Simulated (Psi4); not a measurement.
# wB97X-V/def2-SVP run of C3H8S (SMILES CCCS)

Aim: the energy change on altering one bond length of C3H8S at wB97X-V/def2-SVP, from 2 runs. 

Program for the calculation: Psi4 1.11.

1 further run of the same task is left out (set aside as unsound or not needed).

## (1) Starting point

C3H8S: 12 atoms, total charge 0, spin state singlet. SMILES: `CCCS`. The coordinates come from a PBE0-D4/def2-TZVP relaxation. This is one conformer, not always the lowest.

Bond lengths: C1–C2 1.517 Å, C2–C3 1.519 Å, C3–S4 1.814 Å, C1–H5 1.094 Å, C1–H6 1.092 Å, C1–H7 1.092 Å, C2–H8 1.097 Å, C2–H9 1.094 Å, C3–H10 1.092 Å, C3–H11 1.093 Å, S4–H12 1.342 Å. Some angles: C1–C2–C3 113.9°, C2–C3–S4 115.3°, C1–C2–H8 109.5°, C1–C2–H9 109.9°, C3–C2–H8 107.6°, C3–C2–H9 109.0°, C2–C1–H5 111.2°, C2–C1–H6 111.2°, C2–C1–H7 111.1°, C2–C3–H10 110.3°.

## (2) A single-point energy at wB97X-V/def2-SVP

c3h8s.py reads:

```python
import psi4

psi4.set_memory('1600 MB')
psi4.set_num_threads(1)
psi4.core.set_output_file('psi4.out', False)

m = psi4.geometry("""
0 1
C     -1.283300    -0.379200    -0.272800
C      0.045200    -0.724800     0.373600
C      1.180600     0.206600    -0.015700
S      1.010700     1.918500     0.559900
H     -1.199600    -0.359800    -1.363700
H     -1.640700     0.599300     0.056300
H     -2.049500    -1.112000    -0.012100
H      0.337600    -1.742000     0.086700
H     -0.058900    -0.723300     1.462800
H      2.117600    -0.129200     0.434600
H      1.332400     0.212800    -1.097800
H      0.025600     2.287900    -0.272500
symmetry c1
no_reorient
no_com
""")

psi4.set_options(dict(puream=True, e_convergence=1e-09, d_convergence=1e-08, scf_type='pk', dft_radial_points=99, dft_spherical_points=590))

energy_value = psi4.energy("wb97x-v/def2-SVP", molecule=m)
print('E =', round(energy_value, 9))
```

Launch:

```console
python c3h8s.py
```

psi4.out, cut to the lines that bear on the results:

```text
[...]
  Running in c1 symmetry.
[...]
  Nuclear repulsion =  167.166507708797212
[...]
  Multiplicity = 1
[...]
  Nalpha       = 21
  Nbeta        = 21
[...]
    Number of basis functions: 100
[...]
   @RKS iter   1:  -516.86764566563943   -2.92788e-01   5.15082e-03 DIIS/ADIIS
[...]
   @RKS iter  11:  -517.02213490040765   -1.61435e-11   8.10338e-09 DIIS
[...]
    Orbital Energies [Eh]
    ---------------------
    Doubly Occupied:
       1A    -88.829530     2A    -10.310082     3A    -10.284242
       4A    -10.276062     5A     -8.029294     6A     -5.991495
       7A     -5.987434     8A     -5.980064     9A     -0.942729
      10A     -0.863251    11A     -0.781357    12A     -0.695957
      13A     -0.587717    14A     -0.569171    15A     -0.523896
      16A     -0.512685    17A     -0.465640    18A     -0.450969
      19A     -0.442794    20A     -0.415523    21A     -0.332293
[...]
  @RKS Final Energy:  -517.02213490040765
   => Energetics <=
    Nuclear Repulsion Energy =            167.1665077087972122
    One-Electron Energy =               -1040.1877870558300856
    Two-Electron Energy =                 388.1103406598737138
    DFT Exchange-Correlation Energy =     -32.2769121263436176
    Empirical Dispersion Energy =           0.0000000000000000
    VV10 Nonlocal Energy =                  0.1657159130951583
    Total Energy =                       -517.0221349004076501
[...]
 Multipole Moments:
 ------------------------------------------------------------------------------------
     Multipole            Electronic (a.u.)      Nuclear  (a.u.)        Total (a.u.)
 ------------------------------------------------------------------------------------
 L = 1.  Multiply by 2.5417464519 to convert [e a0] to [Debye]
 Dipole X            :        -27.9793484           27.7613996           -0.2179489
 Dipole Y            :        -46.4771713           46.0059494           -0.4712218
 Dipole Z            :        -16.9313561           16.5602370           -0.3711192
 Magnitude           :                                                    0.6381858
[...]
```

On the terminal:

```text
E = -517.0221349
```

Wall time 2.3 min (1 thread of AMD EPYC 9R45 (Zen 5), shared host); peak memory 0.88 GiB.

## (3) The distorted shape

job.in reads:

```
memory 1600 mb

molecule molecule1 {
  0 1
  C     -1.325149    -0.388900     0.272633
  C      0.003351    -0.734500     0.919033
  C      1.138751     0.196900     0.529733
  S      0.968851     1.908800     1.105333
  H     -1.199600    -0.359800    -1.363700
  H     -1.682549     0.589600     0.601733
  H     -2.091349    -1.121700     0.533333
  H      0.295751    -1.751700     0.632133
  H     -0.100749    -0.733000     2.008233
  H      2.075751    -0.138900     0.980033
  H      1.290551     0.203100    -0.552367
  H     -0.016249     2.278200     0.272933
  units angstrom
  symmetry c1
  no_reorient
  no_com
}

set basis def2-SVP
set reference rks
set puream true
set e_convergence 1e-09
set d_convergence 1e-08
set scf_type pk
set dft_radial_points 99
set dft_spherical_points 590

energy_value, wavefunction = energy('wb97x-v', return_wfn=True)
```

Launch:

```console
psi4 job.in job.out -n 1
```

job.out, cut to the lines that bear on the results:

```text
[...]
  Running in c1 symmetry.
[...]
  Nuclear repulsion =  165.495092088764380
[...]
  Multiplicity = 1
[...]
  Nalpha       = 21
  Nbeta        = 21
[...]
    Number of basis functions: 100
[...]
   @RKS iter   1:  -516.77369855856307   -4.24846e-01   5.24071e-03 DIIS/ADIIS
[...]
   @RKS iter  11:  -516.94820802920549   -1.65983e-11   9.16265e-09 DIIS
[...]
    Orbital Energies [Eh]
    ---------------------
    Doubly Occupied:
       1A    -88.831171     2A    -10.322200     3A    -10.312107
       4A    -10.292572     5A     -8.030940     6A     -5.993128
       7A     -5.989060     8A     -5.981745     9A     -0.945103
      10A     -0.862430    11A     -0.777518    12A     -0.691740
      13A     -0.588923    14A     -0.574973    15A     -0.518794
      16A     -0.501139    17A     -0.473378    18A     -0.449538
      19A     -0.419660    20A     -0.403578    21A     -0.334349
[...]
  @RKS Final Energy:  -516.94820802920549
   => Energetics <=
    Nuclear Repulsion Energy =            165.4950920887643804
    One-Electron Energy =               -1036.7178402268791615
    Two-Electron Energy =                 386.2835384109984034
    DFT Exchange-Correlation Energy =     -32.1744433542179422
    Empirical Dispersion Energy =           0.0000000000000000
    VV10 Nonlocal Energy =                  0.1654450521288058
    Total Energy =                       -516.9482080292054889
[...]
 Multipole Moments:
 ------------------------------------------------------------------------------------
     Multipole            Electronic (a.u.)      Nuclear  (a.u.)        Total (a.u.)
 ------------------------------------------------------------------------------------
 L = 1.  Multiply by 2.5417464519 to convert [e a0] to [Debye]
 Dipole X            :        -24.7035414           24.5189905           -0.1845509
 Dipole Y            :        -45.7311958           45.2544054           -0.4767904
 Dipole Z            :        -58.9292816           58.8197155           -0.1095661
 Magnitude           :                                                    0.5228698
[...]
```

Wall time 2.4 min (1 thread of AMD EPYC 9R45 (Zen 5), shared host); peak memory 0.89 GiB.

## (4) Summary of results

At wB97X-V/def2-SVP:

```
                                                         quantity          value
                                        first shape: total energy  -517.02213 Eh
                                       first shape: dipole moment         1.62 D
                                         first shape: HOMO energy       -9.04 eV
                                         first shape: LUMO energy        3.27 eV
                                       first shape: HOMO–LUMO gap       12.32 eV
                                    distorted shape: total energy  -516.94821 Eh
                                   distorted shape: dipole moment         1.33 D
                                     distorted shape: HOMO energy       -9.10 eV
                                     distorted shape: LUMO energy        2.25 eV
                                   distorted shape: HOMO–LUMO gap       11.35 eV
energy change with the C1–H5 bond stretched from 1.094 to 1.641 Å       2.012 eV
```

With the C1–H5 bond stretched from 1.094 to 1.641 Å the energy rises by 2.01 eV (194 kJ/mol). The first shape isn't relaxed at this level, so the change isn't measured from a minimum.
